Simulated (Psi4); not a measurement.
Here is a job for Psi4.
```
memory 2 GB

molecule {
2 2
  O     1.14315556    0.43499305    0.08763142
  C    -0.10041568    0.44000976   -0.02063808
  H    -0.53312652    1.44435243   -0.08544126
  C    -0.97291977   -0.70021140   -0.06565198
  H    -0.46402709   -1.66109709    0.00459960
  H    -1.73142679   -0.61209168    0.72326112
  H    -1.58356952   -0.65810401   -0.97714292
  H     1.60691810   -0.43179419    0.15141248
}

set basis 6-31g**
set reference uhf

energy('scf')
print_variables()
```

**Question.** Give the number of basis functions at the level HF/6-31G** in Psi4.

**Answer.** 70

**Question.** Estimate the <S^2> that HF/6-31G** returns for this input.

**Answer.** 0.769

**Question.** What total energy does HF/6-31G** give?

**Answer.** -152.490803 Ha

**Question.** Estimate the nuclear repulsion energy that HF/6-31G** returns for this input.

**Answer.** 77.5976 Eh

These values belong to the state on which the SCF converged, which isn't shown to be the lowest.
